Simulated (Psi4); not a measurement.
# C3H5Cl (2-chloropropene) at SCAN/aug-cc-pVDZ (sweep point 6)

Aim: the vertical ionisation energy of C3H5Cl (2-chloropropene) at SCAN/aug-cc-pVDZ (sweep point 6), from 2 runs. 

The calculation is run with Psi4 1.11.

4 further runs of the same task are left out: 4 set aside as unsound or not needed.

### Step 1. The system as given

The species is C3H5Cl (9 atoms), meant as a singlet with charge 0. As SMILES, `C=C(C)Cl`. The coordinates come from a PBE0-D4/def2-TZVP relaxation.

Bond lengths: C1–C2 1.323 Å, C2–C3 1.486 Å, C2–Cl4 1.739 Å, C1–H5 1.081 Å, C1–H6 1.083 Å, C3–H7 1.093 Å, C3–H8 1.093 Å, C3–H9 1.091 Å. Some angles: C1–C2–C3 126.4°, C1–C2–Cl4 119.8°, C3–C2–Cl4 113.8°, C2–C1–H5 122.1°, C2–C1–H6 119.5°, C2–C3–H7 110.6°, C2–C3–H8 110.6°, C2–C3–H9 110.3°, H5–C1–H6 118.4°, H7–C3–H8 107.3°.

### Step 2. The energy at SCAN/aug-cc-pVDZ (sweep point 6)

c3h5cl.in reads:

```
memory 1600 MB

molecule {
  0 1
  C     -0.231310     1.302260    -0.474160
  C     -0.190530    -0.019610    -0.427330
  C      0.323140    -0.847030     0.695450
  Cl    -0.777200    -0.951810    -1.773520
  H     -0.621600     1.834610    -1.330690
  H      0.135450     1.878140     0.367040
  H     -0.459760    -1.507750     1.076110
  H      1.148070    -1.480680     0.360190
  H      0.673750    -0.208140     1.506920
  symmetry c1
}

set {
  basis aug-cc-pVDZ
  puream true
  scf_type pk
  dft_radial_points 99
  dft_spherical_points 590
}

energy('scan')
print_variables()
```

The run is started by

```bash
$ psi4 -n 1 c3h5cl.in c3h5cl.out
```

c3h5cl.out:

```text
[...]
  Running in c1 symmetry.
[...]
  Nuclear repulsion =  149.772381424033114
[...]
  Multiplicity = 1
[...]
  Nalpha       = 20
  Nbeta        = 20
[...]
    Number of basis functions: 141
[...]
   @RKS iter   1:  -576.89439223846364    9.50140e-02   7.38100e-03 DIIS/ADIIS
[...]
   @RKS iter   9:  -577.50434970929746   -1.48843e-07   9.71780e-07 DIIS
[...]
    Orbital Energies [Eh]
    ---------------------
    Doubly Occupied:
       1A   -101.243898     2A    -10.120005     3A    -10.062188
       4A    -10.050071     5A     -9.373331     6A     -7.119826
       7A     -7.110777     8A     -7.110078     9A     -0.848012
      10A     -0.734627    11A     -0.677241    12A     -0.519224
      13A     -0.450442    14A     -0.426920    15A     -0.409618
      16A     -0.366117    17A     -0.350501    18A     -0.321893
      19A     -0.283749    20A     -0.235408
[...]
  @RKS Final Energy:  -577.50434970929746
   => Energetics <=
    Nuclear Repulsion Energy =            149.7723814240331137
    One-Electron Energy =               -1089.2246694216464675
    Two-Electron Energy =                 408.3065672490420752
    DFT Exchange-Correlation Energy =     -46.3586289607262145
    Empirical Dispersion Energy =           0.0000000000000000
    VV10 Nonlocal Energy =                  0.0000000000000000
    Total Energy =                       -577.5043497092974576
[...]
 Multipole Moments:
 ------------------------------------------------------------------------------------
     Multipole            Electronic (a.u.)      Nuclear  (a.u.)        Total (a.u.)
 ------------------------------------------------------------------------------------
 L = 1.  Multiply by 2.5417464519 to convert [e a0] to [Debye]
 Dipole X            :         -2.6350581            2.8962868            0.2612287
 Dipole Y            :         -2.5286080            2.7217043            0.1930963
 Dipole Z            :         -5.9890046            6.5806737            0.5916691
 Magnitude           :                                                    0.6749807
[...]
```

It took 94 s on 1 thread of Intel Xeon at 2.70GHz, shared host; peak memory 1.2 GiB.

### Step 3. The doublet cation

c3h5cl.inp reads:

```
memory 1600 MB

molecule m {
  1 2
  C     -0.231310     1.302260    -0.474160
  C     -0.190530    -0.019610    -0.427330
  C      0.323140    -0.847030     0.695450
  Cl    -0.777200    -0.951810    -1.773520
  H     -0.621600     1.834610    -1.330690
  H      0.135450     1.878140     0.367040
  H     -0.459760    -1.507750     1.076110
  H      1.148070    -1.480680     0.360190
  H      0.673750    -0.208140     1.506920
  units angstrom
  symmetry c1
}

set basis aug-cc-pVDZ
set reference uks
set puream true
set scf_type pk
set dft_radial_points 99
set dft_spherical_points 590
set maxiter 100

e, wfn = energy("scan", return_wfn=True)
```

The run is started by

```bash
$ psi4 -i c3h5cl.inp -o c3h5cl.out -n 1
```

c3h5cl.out:

```text
[...]
  Running in c1 symmetry.
[...]
  Nuclear repulsion =  149.772381424033114
[...]
  Multiplicity = 2
[...]
  Nalpha       = 20
  Nbeta        = 19
[...]
    Number of basis functions: 141
[...]
   @UKS iter   1:  -576.36753018283537    6.21876e-01   7.93148e-03 DIIS/ADIIS
[...]
   @UKS iter  12:  -577.16019524505327   -3.95752e-08   5.45054e-07 DIIS
[...]
   @S^2 Observed:                7.556446164E-01
[...]
    Orbital Energies [Eh]
    ---------------------
    Alpha Occupied:
       1A   -101.507092     2A    -10.403517     3A    -10.339549
       4A    -10.272510     5A     -9.633828     6A     -7.379707
       7A     -7.376151     8A     -7.368284     9A     -1.110301
      10A     -1.002226    11A     -0.917048    12A     -0.766926
      13A     -0.699219    14A     -0.671748    15A     -0.646164
      16A     -0.592149    17A     -0.582871    18A     -0.566726
      19A     -0.521292    20A     -0.520354
    Alpha Virtual:
      21A     -0.302427    22A     -0.223410    23A     -0.150245
      24A     -0.109342    25A     -0.099827    26A     -0.089390
[...]
  @UKS Final Energy:  -577.16019524505327
   => Energetics <=
    Nuclear Repulsion Energy =            149.7723814240331137
    One-Electron Energy =               -1079.2667769825216055
    Two-Electron Energy =                 398.3872623239180939
    DFT Exchange-Correlation Energy =     -46.0530620104828756
    Empirical Dispersion Energy =           0.0000000000000000
    VV10 Nonlocal Energy =                  0.0000000000000000
    Total Energy =                       -577.1601952450532735
[...]
 Multipole Moments:
 ------------------------------------------------------------------------------------
     Multipole            Electronic (a.u.)      Nuclear  (a.u.)        Total (a.u.)
 ------------------------------------------------------------------------------------
 L = 1.  Multiply by 2.5417464519 to convert [e a0] to [Debye]
 Dipole X            :         -2.4940540            2.8962868            0.4022327
 Dipole Y            :         -1.8019645            2.7217043            0.9197398
 Dipole Z            :         -5.6489056            6.5806737            0.9317681
 Magnitude           :                                                    1.3696365
[...]
```

Run time: 2.9 min. Hardware: 1 thread of Intel Xeon at 2.70GHz, shared host; peak memory 1.2 GiB.

### Step 4. Results

At SCAN/aug-cc-pVDZ (sweep point 6):

| quantity | value |
| --- | --- |
| singlet C3H5Cl: total energy | -577.50435 Eh |
| singlet C3H5Cl: dipole moment | 1.72 D |
| singlet C3H5Cl: HOMO energy | -6.41 eV |
| singlet C3H5Cl: LUMO energy | -0.84 eV |
| singlet C3H5Cl: HOMO–LUMO gap | 5.57 eV |
| doublet cation: total energy | -577.16020 Eh |
| doublet cation: HOMO energy (highest over α and β) | -14.03 eV |
| doublet cation: LUMO energy (lowest over α and β) | -12.38 eV |
| doublet cation: ⟨S²⟩ | 0.756 |
| vertical ionisation energy (to the doublet cation) | 9.365 eV |

What this shows: The vertical ionisation energy comes to 9.36 eV (904 kJ/mol). The negative HOMO energy of the first species, 6.41 eV, lies 2.96 eV below that difference.
